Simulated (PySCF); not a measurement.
Gas-phase reaction: 3 CF2 + 2 CH2F2 + C5H6 (cyclopentadiene) = 5 CH2CF2

Energies from PySCF, thermal terms from the rigid-rotor harmonic-oscillator model, ideal gas at 1 bar. † marks an energy on the PBE0/def2-TZVP geometry and frequencies. All species are closed-shell singlets.

PBE/def2-TZVP† gives ΔH°(298 K) = -455 kJ.

Q: What do PBE0/def2-SVP†, M06-2X/def2-TZVP†, LDA/def2-TZVP† give?

A: PBE0/def2-SVP†: -494 kJ; M06-2X/def2-TZVP†: -439 kJ; LDA/def2-TZVP†: -539 kJ. For scale, ΔH°(298 K) is -455 kJ at this level, -402 kJ at ωB97M-V/def2-TZVP†, and runs from -657 to -348 kJ over the 19 levels computed.
